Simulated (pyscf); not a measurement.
Four-centre exchange: H₃C–GaH₂ (SMILES [CH3][GaH2]) + H₂ (SMILES [H][H]) → H₃C–GaH₂ (SMILES [CH3][GaH2]) + H₂ (SMILES [H][H])

Gas phase, singlet surface, charge 0. Bonds broken: C1–H3, H8–H9. Bonds formed: C1–H8, H3–H9. Single points on ωB97X-D3(BJ)/def2-SVP structures (PySCF, gas phase).

Transition state (Å):

```xyz
9

C     -0.2702     0.3732     0.4561
Ga    -0.8787    -1.4837     0.2600
H      0.4213     1.7958    -0.1057
H     -0.9916     1.1493     0.2312
H      0.7535     0.5199     0.7785
H      0.1161    -2.6659     0.5406
H     -2.3579    -1.7792    -0.1764
H     -0.0306     1.7933     1.3189
H      0.4014     2.4244     0.6731
```

One imaginary mode, 2180i cm⁻¹; descent along it reached the two sides named.

```tsv
bond	change	reactant side (Å)	saddle	product side
C1–H3	breaks	1.097	1.679	4.1
H8–H9	breaks	0.763	1.001	2.8
C1–H8	forms	4.0	1.679	1.109
H3–H9	forms	2.7	1.001	0.760
```

Electronic energies relative to the separated reactants (eV):

```json
[
 {"level": "ωB97X-D3(BJ)/def2-TZVP", "barrier": "5.09", "reaction energy": "0.00", "reverse barrier": "5.09"},
 {"level": "PBE/def2-TZVP", "barrier": "4.48", "reaction energy": "0.00", "reverse barrier": "4.48"},
 {"level": "r²SCAN/def2-TZVP", "barrier": "4.74", "reaction energy": "0.00", "reverse barrier": "4.74"},
 {"level": "B3LYP-D3(BJ)/def2-TZVP", "barrier": "4.83", "reaction energy": "0.00", "reverse barrier": "4.83"},
 {"level": "PBE0-D3(BJ)/def2-TZVP", "barrier": "4.77", "reaction energy": "0.00", "reverse barrier": "4.77"},
 {"level": "M06-2X/def2-TZVP", "barrier": "5.08", "reaction energy": "0.00", "reverse barrier": "5.08"},
 {"level": "ωB97M-D3(BJ)/def2-TZVP", "barrier": "4.91", "reaction energy": "0.00", "reverse barrier": "4.91"},
 {"level": "HF/def2-TZVP", "barrier": "6.13", "reaction energy": "0.00", "reverse barrier": "6.13"}
]
```

With ωB97M-D3(BJ)/def2-TZVP energies and thermal terms (ideal gas, 1 atm, RRHO with modes under 100 cm⁻¹ raised to 100, one conformer, R ln 2 for chiral ones without a mode under 150 cm⁻¹), in eV:

| T (K) | ΔH‡ | ΔG‡ | ΔH | ΔG |
|---|---|---|---|---|
| 298 | 4.84 | 5.24 | 0.00 | 0.00 |
| 600 | 4.82 | 5.65 | 0.00 | 0.00 |
| 900 | 4.82 | 6.06 | 0.00 | 0.00 |
| 1200 | 4.84 | 6.47 | 0.00 | 0.00 |

The same reactants have a lower exit, to CH₄ + GaH₃ (barrier +1.33 eV at ωB97M-D3(BJ)/def2-TZVP, against +4.91 eV here). Another saddle between the same species, by other bonds, lies lower (1.14 eV against 4.91 eV at ωB97M-D3(BJ)/def2-TZVP). Elements up to Kr have no core potential and no relativistic terms here.
